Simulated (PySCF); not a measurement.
# Protonation sites of `FC1COC1` (C3H5FO)

System: `FC1COC1` (C3H5FO). Optimised structure (Å), atoms numbered from 1:
```
F    -0.0353    1.8962   -0.0288
C    -0.0175    0.6085   -0.4724
C     1.0351   -0.2990    0.1597
O     0.0349   -1.2258    0.5743
C    -1.0135   -0.3393    0.1916
H    -0.0349    0.6171   -1.5737
H     1.7859   -0.7531   -0.5082
H     1.5467    0.1937    1.0070
H    -1.5182    0.1331    1.0544
H    -1.7659   -0.8229   -0.4536
```

These are calculated values, B3LYP-D3(BJ)/def2-TZVP in PySCF (grid level 2) at geometries from PBE0-D3(BJ)/def2-SVP. Zero-point and thermal terms (298.15 K, 1 bar) come from unscaled PBE0-D3(BJ)/def2-SVP harmonic frequencies, with soft modes damped to free rotors in the entropy.

| site | product | PA / kcal/mol | GB / kcal/mol |
| --- | --- | --- | --- |
| O4 (ether oxygen) | `FC1C[OH+]C1` | 187.9 | 180.4 |

PA is −ΔH and GB is −ΔG of B + H⁺ → BH⁺ in the gas phase. Sites whose products fell apart, merged with another or lost in a GFN2-xTB screen aren't listed.

Run with `OMP_NUM_THREADS=1 python redox_run.py task.json out` on 1 thread of Intel Xeon @ 2.50GHz, a shared host. Structures, frequencies and single points: 9.8 min of wall time.
